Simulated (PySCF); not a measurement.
Gas-phase reaction: CH₃SiF₃ + 2 Si₂H₅ = 5 SiH₂ + 2 F + CH₃F

Method: PySCF energies plus ideal-gas RRHO corrections (1 bar). † marks an energy on the PBE0/def2-TZVP geometry and frequencies; other levels use their own. MP2 freezes the core. 6-31G* has spherical d functions here. Open shells (unrestricted): Si₂H₅ (multiplicity 2), F (multiplicity 2); the rest are closed-shell singlets. Spin-orbit splitting is ignored; it lowers the true energy and changes the entropy of F. B3LYP is the form with VWN-RPA correlation. Si₂H₅: computed as isolated molecules; such fragments, hydroxides, amides, oligomers or adducts are transient or little studied in the gas. MP2 isn't extrapolated to the basis-set limit.

B3LYP/6-31G* gives ΔH°(298 K) = 1998 kJ.

What do MP2/def2-SVP†, LDA/def2-TZVP†, MP2/def2-TZVPP† give?

MP2/def2-SVP†: 2060 kJ; LDA/def2-TZVP†: 2370 kJ; MP2/def2-TZVPP†: 2182 kJ. For scale, ΔH°(298 K) is 1998 kJ at this level, 2038 kJ at ωB97M-V/def2-TZVP†, and runs from 1721 to 2370 kJ over the 20 levels computed († marks an energy on the PBE0/def2-TZVP geometry).
